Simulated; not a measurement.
Born–Oppenheimer molecular dynamics of C2H3F2 (7 atoms, charge -1, multiplicity 1). It starts from a relaxed structure.

All numbers below come from RKS B3LYP-D4/def2-SVP.

```yaml
ensemble: NVT, Nosé–Hoover chain
time_step: 1 fs
steps_asked: 150
set_temperature: 500 K
thermostat: time constant 100 fs, chain length 3 (defaults)
seed: 80145
```

Frames 1 fs apart, positions in Å, forces in eV/Å.

Velocities at 120.0 fs (Å/ps):

```
F -2.02 4.58 -3.59
C -0.21 -1.56 4.21
C 1.02 -5.31 -1.34
F 0.97 0.51 2.81
H -15.98 -17.68 0.49
H 2.68 4.02 -7.98
H 23.55 -0.58 -12.11
```

```xyz
7
Properties=species:S:1:pos:R:3:forces:R:3 time_fs=120.0 energy_less_start_eV=0.320 T=231
F -0.888 0.782 -1.474 -0.01 1.18 -1.83
C -0.894 -0.043 -0.370 0.33 -0.47 2.35
C 0.459 -0.183 0.169 0.17 -1.32 1.68
F 1.153 -1.494 -0.120 0.11 0.75 -0.36
H -1.275 0.579 0.503 -0.63 0.00 -0.56
H 0.322 -0.321 1.313 0.43 0.47 -1.28
H 1.246 0.613 -0.073 -0.41 -0.61 0.00
7
Properties=species:S:1:pos:R:3:forces:R:3 time_fs=121.0 energy_less_start_eV=0.270 T=310
F -0.890 0.787 -1.478 -0.04 0.96 -1.49
C -0.894 -0.045 -0.365 0.44 -0.41 1.88
C 0.460 -0.189 0.169 0.45 -0.89 1.27
F 1.154 -1.493 -0.117 0.10 0.64 -0.38
H -1.294 0.561 0.501 -0.60 0.11 -0.47
H 0.327 -0.315 1.299 0.40 0.41 -0.92
H 1.268 0.610 -0.085 -0.75 -0.82 0.12
7
Properties=species:S:1:pos:R:3:forces:R:3 time_fs=122.0 energy_less_start_eV=0.211 T=402
F -0.892 0.792 -1.483 -0.06 0.71 -1.13
C -0.894 -0.047 -0.358 0.54 -0.35 1.34
C 0.462 -0.195 0.169 0.59 -0.52 0.59
F 1.155 -1.492 -0.114 0.09 0.49 -0.40
H -1.319 0.544 0.495 -0.57 0.22 -0.33
H 0.336 -0.304 1.276 0.33 0.31 -0.24
H 1.283 0.599 -0.096 -0.92 -0.86 0.18
7
Properties=species:S:1:pos:R:3:forces:R:3 time_fs=123.0 energy_less_start_eV=0.164 T=478
F -0.894 0.798 -1.488 -0.06 0.46 -0.78
C -0.893 -0.049 -0.351 0.58 -0.28 0.78
C 0.464 -0.202 0.170 0.59 -0.21 -0.25
F 1.156 -1.491 -0.112 0.08 0.29 -0.41
H -1.349 0.529 0.485 -0.50 0.29 -0.19
H 0.347 -0.291 1.250 0.23 0.19 0.67
H 1.288 0.579 -0.105 -0.92 -0.74 0.18
7
Properties=species:S:1:pos:R:3:forces:R:3 time_fs=124.0 energy_less_start_eV=0.136 T=528
F -0.896 0.804 -1.494 -0.04 0.21 -0.45
C -0.892 -0.052 -0.342 0.55 -0.19 0.30
C 0.466 -0.209 0.171 0.41 -0.04 -0.94
F 1.157 -1.489 -0.110 0.08 0.07 -0.42
H -1.385 0.517 0.473 -0.38 0.30 -0.08
H 0.361 -0.276 1.231 0.13 0.09 1.50
H 1.285 0.552 -0.113 -0.75 -0.45 0.10
7
Properties=species:S:1:pos:R:3:forces:R:3 time_fs=125.0 energy_less_start_eV=0.114 T=568
F -0.899 0.810 -1.500 0.00 -0.01 -0.15
C -0.890 -0.055 -0.333 0.42 -0.05 -0.08
C 0.469 -0.217 0.170 0.03 -0.02 -1.04
F 1.159 -1.488 -0.108 0.07 -0.18 -0.42
H -1.424 0.508 0.460 -0.20 0.23 -0.06
H 0.377 -0.260 1.226 0.09 0.04 1.80
H 1.275 0.521 -0.120 -0.41 -0.01 -0.05
7
Properties=species:S:1:pos:R:3:forces:R:3 time_fs=126.0 energy_less_start_eV=0.097 T=597
F -0.901 0.817 -1.506 0.05 -0.21 0.11
C -0.888 -0.058 -0.325 0.19 0.12 -0.36
C 0.471 -0.224 0.170 -0.52 -0.13 -0.38
F 1.160 -1.486 -0.106 0.06 -0.42 -0.41
H -1.465 0.501 0.447 0.04 0.10 -0.09
H 0.393 -0.243 1.239 0.10 0.01 1.38
H 1.261 0.489 -0.128 0.07 0.54 -0.26
7
Properties=species:S:1:pos:R:3:forces:R:3 time_fs=127.0 energy_less_start_eV=0.107 T=586
F -0.903 0.823 -1.513 0.11 -0.40 0.35
C -0.886 -0.060 -0.316 -0.09 0.30 -0.56
C 0.474 -0.232 0.168 -1.04 -0.21 0.69
F 1.161 -1.485 -0.105 0.05 -0.63 -0.39
H -1.506 0.495 0.433 0.31 -0.06 -0.15
H 0.411 -0.227 1.264 0.13 -0.03 0.52
H 1.247 0.463 -0.137 0.52 1.03 -0.46
7
Properties=species:S:1:pos:R:3:forces:R:3 time_fs=128.0 energy_less_start_eV=0.150 T=529
F -0.905 0.829 -1.519 0.17 -0.56 0.55
C -0.884 -0.063 -0.308 -0.35 0.45 -0.73
C 0.475 -0.239 0.168 -1.27 -0.06 1.64
F 1.163 -1.484 -0.103 0.03 -0.81 -0.35
H -1.545 0.488 0.417 0.56 -0.20 -0.18
H 0.429 -0.210 1.295 0.14 -0.11 -0.36
H 1.239 0.446 -0.152 0.72 1.27 -0.56
7
Properties=species:S:1:pos:R:3:forces:R:3 time_fs=129.0 energy_less_start_eV=0.198 T=460
F -0.907 0.834 -1.525 0.22 -0.70 0.73
C -0.882 -0.065 -0.300 -0.54 0.54 -0.93
C 0.476 -0.247 0.168 -1.09 0.42 2.14
F 1.164 -1.484 -0.102 0.01 -0.93 -0.31
H -1.578 0.479 0.400 0.73 -0.28 -0.15
H 0.450 -0.194 1.322 0.13 -0.19 -1.00
H 1.237 0.441 -0.172 0.54 1.14 -0.47
7
Properties=species:S:1:pos:R:3:forces:R:3 time_fs=130.0 energy_less_start_eV=0.238 T=401
F -0.909 0.840 -1.530 0.26 -0.83 0.88
C -0.881 -0.067 -0.294 -0.59 0.56 -1.16
C 0.476 -0.255 0.170 -0.62 1.11 2.15
F 1.165 -1.484 -0.101 -0.01 -1.00 -0.26
H -1.604 0.468 0.381 0.79 -0.28 -0.04
H 0.471 -0.181 1.340 0.08 -0.27 -1.34
H 1.240 0.448 -0.196 0.09 0.71 -0.24
7
Properties=species:S:1:pos:R:3:forces:R:3 time_fs=131.0 energy_less_start_eV=0.272 T=353
F -0.911 0.845 -1.535 0.29 -0.93 1.02
C -0.880 -0.068 -0.288 -0.50 0.50 -1.43
C 0.475 -0.261 0.174 -0.11 1.80 1.80
F 1.167 -1.484 -0.100 -0.02 -1.03 -0.22
H -1.623 0.454 0.361 0.72 -0.20 0.15
H 0.493 -0.169 1.345 0.03 -0.33 -1.39
H 1.245 0.461 -0.223 -0.41 0.20 0.06
```

Of the whole run (150 fs, mean temperature of the second half 347 K): The conserved energy stayed within 0.9 meV per atom of its start (net change 0.39 meV per atom), so the integration is sound. The mean temperature of the second half is 31 % below the set value. A run of 0.15 ps of so small a system gives no equilibrium averages. Limits of this set-up: an anion without diffuse functions, the dipole of an ion depends on the origin.

The run took 2.9 min on 1 thread of Intel(R) Xeon(R) 6975P-C (Granite Rapids), with other jobs on the host, peak memory 0.14 GiB.
